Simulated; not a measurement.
A made-up structure of C$_{2}$H$_{2}$OS, closed shell:

O1  (-0.662, -1.803, 0.120)
C2  (-0.090, -0.944, 0.068)
C3  (0.542, 0.040, -0.006)
S4  (-0.415, 0.996, -0.868)
H5  (1.629, 0.210, 0.387)
H6  (-1.003, 1.502, 0.300)
(Å)

It is relaxed with PBE-D4/def2-SVP and then PBE0-D4/def2-TZVP. Atoms count as bonded within 1.22 times the sum of their covalent radii (H–H: 0.88 Å). The end point is not checked to be a true minimum.

Does its bonding change? (Judge from chemistry; the calculation decides.)

The calculation gives: Yes. Formed: none; broken: C2–S4.

Where it ends: The first stage lowers the energy by 3.49 eV in 8 steps. It ends as C₂H₂OS (O=C=CS):
O1  (-0.554, -2.193, 0.166)
C2  (-0.052, -1.158, 0.093)
C3  (0.503, 0.030, -0.006)
S4  (-0.423, 1.264, -0.840)
H5  (1.509, 0.189, 0.358)
H6  (-0.983, 1.868, 0.228)
(Å)

For scale, one of the runs: PBE0-D4/def2-TZVP relaxation, 142 basis functions, launched by `dft run in.yaml --threads 2 --pin off --events-out ev --progress --plain --max-ram 4352MiB`. The run took about 12 s on 2 CPU threads of an Intel Xeon 6975P-C (shared host).
